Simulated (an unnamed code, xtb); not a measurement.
**Isomers of C6H9+ in order of energy**

6 gas-phase structures of C6H9+, from a drawn sample of its isomers (lower ones may exist). Each was relaxed with GFN2-xTB:

A. a singlet given by its coordinates
B. `CC1=C[CH+]CC1`, a singlet
C. `C[C+]1CC=CC1`, a singlet
D. `Cc1c(C)[c+]1C`, a singlet
E. `CC1=C[C+](C)C1`, a singlet
F. `CC#C[C+](C)C`, a singlet

A (Å):

```xyz
15

C     1.1179   -0.1233    1.6889
C     0.5192    0.3453    0.4402
C    -0.4873   -0.3886   -0.3641
C    -1.0685    1.0057   -0.2748
C    -0.3732    1.8857   -1.2327
C     0.4257    1.6761    0.0168
H     1.5475    0.6840    2.2770
H     0.4034   -0.6838    2.2927
H     1.9091   -0.8337    1.4303
H    -0.9802   -1.1971    0.1666
H    -0.2275   -0.6892   -1.3752
H    -1.9065    1.2711    0.3475
H    -0.7298    2.8987   -1.3634
H    -0.0223    1.4293   -2.1504
H     0.7701    2.5058    0.6153
```

Close contacts (Å): C1–C2 1.46, C2–C3 1.48, C2–C6 1.40, C3–C4 1.51, C4–C5 1.47, C4–C6 1.66, C5–C6 1.50, C1–H7 1.09, C1–H8 1.09, C1–H9 1.09, C3–H10 1.09, C3–H11 1.09, C4–H12 1.08, C5–H13 1.08, C5–H14 1.08, C6–H15 1.08.

Q: Which do you expect lowest at r2SCAN-D4/def2-SVP//GFN2-xTB, and how would the others follow?

A: Calculated order at r2SCAN-D4/def2-SVP//GFN2-xTB: B (0.0), D (15.5), C (22.0), A (27.4), E (28.1), F (37.8) kcal/mol. Less than 1 kcal/mol parts A and E, so the order within that pair means little.

Energies above the lowest of each column, in kcal/mol; the last columns are at r2SCAN-D4/def2-SVP geometries and were run for some of them only (a dash: not run or not comparable):

| structure | GFN2-xTB | HF/STO-3G | r2SCAN-D4/def2-SVP//GFN2-xTB | r2SCAN-D4/def2-SVP | CCSD(T)/def2-SVP + ΔMP2/def2-TZVPP |
| --- | --- | --- | --- | --- | --- |
| B | 0.0 | 0.0 | 0.0 | 0.0 | 0.0 |
| D | 24.8 | 19.3 | 15.5 | 15.7 | 15.3 |
| C | 12.4 | 27.8 | 22.0 | – | – |
| A | 24.4 | 37.4 | 27.4 | – | – |
| E | 28.3 | 31.3 | 28.1 | – | – |
| F | 29.8 | 52.5 | 37.8 | – | – |

Every level run on B puts it lowest or level with the lowest. Some further structures that were screened fall inside this span and aren't listed. Flexible structures stand in one conformer each, not always the lowest. Frequencies (GFN2-xTB) were run for B, D alone. ΔMP2 is the change of the MP2 energy from the smaller to the larger basis.

Over these structures GFN2-xTB departs from r2SCAN-D4/def2-SVP//GFN2-xTB by 5.0 kcal/mol on average once a common shift is removed. The r2SCAN-D4/def2-SVP//GFN2-xTB energy: about 2.9 s on a shared host (unnamed code, xtb 6.7.1).
